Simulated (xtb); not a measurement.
xtb input (GFN1-xTB):

```bash
xtb mol.xyz --gfn 1 --sp --chrg 1 --uhf 1
```
mol.xyz:
```
2

C     -0.00000000    -0.00000000    -1.08079300
S      0.00000000     0.00000000     0.40529737
```

End of the output:

```
         :::::::::::::::::::::::::::::::::::::::::::::::::::::
         ::                     SUMMARY                     ::
         :::::::::::::::::::::::::::::::::::::::::::::::::::::
         :: total energy              -5.037534617784 Eh    ::
         :: gradient norm              0.006687697397 Eh/a0 ::
         :: HOMO-LUMO gap              3.424986034978 eV    ::
         ::.................................................::
         :: SCC energy                -5.106541996286 Eh    ::
         :: -> electrostatic           0.212472407324 Eh    ::
         :: repulsion energy           0.069339470713 Eh    ::
         :: dispersion energy         -0.000332092211 Eh    ::
         :: halogen bond corr.         0.000000000000 Eh    ::
         :: add. restraining           0.000000000000 Eh    ::
         :: total charge               1.000000000000 e     ::
         :::::::::::::::::::::::::::::::::::::::::::::::::::::

           -------------------------------------------------
          |                Property Printout                |
           -------------------------------------------------

    * Orbital Energies and Occupations

         #    Occupation            Energy/Eh            Energy/eV
      -------------------------------------------------------------
         1        2.0000           -1.3345113             -36.3139
         2        2.0000           -1.0071412             -27.4057
         3        2.0000           -0.9148779             -24.8951
         4        2.0000           -0.9148779             -24.8951
         5        1.0000           -0.8535500             -23.2263 (HOMO)
         6                         -0.7276840             -19.8013 (LUMO)
         7                         -0.7276840             -19.8013
         8                         -0.5592610             -15.2183
         9                         -0.5049215             -13.7396
        10                         -0.5049215             -13.7396
        11                         -0.4258474             -11.5879
        12                         -0.4258474             -11.5879
        13                          0.4915479              13.3757
      -------------------------------------------------------------
                  HL-Gap            0.1258659 Eh            3.4250 eV
             Fermi-level           -0.8372544 Eh          -22.7829 eV

  Mulliken/CM5 charges         n(s)   n(p)   n(d)
     1C     0.59963  0.62487   1.330  2.071  0.000
     2S     0.40037  0.37513   1.900  3.679  0.021

Wiberg/Mayer (AO) data.
largest (>0.10) Wiberg bond orders for each atom

 ---------------------------------------------------------------------------
Note: The following floating-point exceptions are signalling: IEEE_DENORMAL
normal termination of xtb
     #   Z sym  total        # sym  WBO       # sym  WBO       # sym  WBO
 ---------------------------------------------------------------------------
     1   6 C    2.898 --     2 S    2.898
     2  16 S    2.898 --     1 C    2.898
 ---------------------------------------------------------------------------

Topologies differ in total number of bonds
Writing topology from bond orders to xtbtopo.mol

 dipole moment from electron density (au)
     X       Y       Z
  -0.0000  -0.0000  -0.6302  total (Debye):    1.602

           -------------------------------------------------
          | TOTAL ENERGY               -5.037534617784 Eh   |
          | GRADIENT NORM               0.006687697397 Eh/α |
          | HOMO-LUMO GAP               3.424986034978 eV   |
           -------------------------------------------------

------------------------------------------------------------------------
------------------------------------------------------------------------
 total:
 SCF:
```
